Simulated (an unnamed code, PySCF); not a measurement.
This PySCF input computes a r2SCAN/def2-TZVPD energy:

```python
from pyscf import gto, scf, dft

mol = gto.M(
    atom='''
    C    -0.00009993   -0.00095442    0.31517980
    C    -0.01085219   -0.76561157   -0.93063144
    C     0.01144086    0.77123367   -0.92597056
    C    -0.00051703   -0.00493794    1.63067274
    H    -0.92882004   -1.25538122   -1.23503907
    H     0.89268877   -1.28180502   -1.23454154
    H     0.92960062    1.26283615   -1.22682425
    H    -0.89190819    1.28925995   -1.22732177
    H    -0.01412041   -0.93212254    2.19130493
    H     0.01272905    0.91883428    2.19691844
    ''',
    basis='def2-tzvpd',
    charge=0,
    spin=0,
    verbose=4,
)

mf = dft.RKS(mol, xc='r2scan').density_fit(auxbasis='def2-universal-jkfit')
mf.grids.level = 4
mf.conv_tol = 1e-9
mf.max_cycle = 100
mf.max_memory = 1500
mf.kernel()
if not mf.converged:
    mf = mf.newton()
    mf.kernel(mf.make_rdm1())
mf.analyze()
```

Write an input for the same energy in the unnamed code and say what it gives.


Unnamed-code input:
```yaml
crystal:
  periodic: [false, false, false]
  atoms:
    - {symbol: C, position_ang: [-0.00009993, -0.00095442, 0.31517980]}
    - {symbol: C, position_ang: [-0.01085219, -0.76561157, -0.93063144]}
    - {symbol: C, position_ang: [0.01144086, 0.77123367, -0.92597056]}
    - {symbol: C, position_ang: [-0.00051703, -0.00493794, 1.63067274]}
    - {symbol: H, position_ang: [-0.92882004, -1.25538122, -1.23503907]}
    - {symbol: H, position_ang: [0.89268877, -1.28180502, -1.23454154]}
    - {symbol: H, position_ang: [0.92960062, 1.26283615, -1.22682425]}
    - {symbol: H, position_ang: [-0.89190819, 1.28925995, -1.22732177]}
    - {symbol: H, position_ang: [-0.01412041, -0.93212254, 2.19130493]}
    - {symbol: H, position_ang: [0.01272905, 0.91883428, 2.19691844]}
basis:
  gaussian:
    orbitals: def2-TZVPD
hamiltonian:
  xc: {name: r2SCAN}
output: {forces: true}
```
It gives -155.91894 Eh, and PySCF -155.91902 Eh, a difference of 0.08 mEh, from the treatment of integrals and grids.
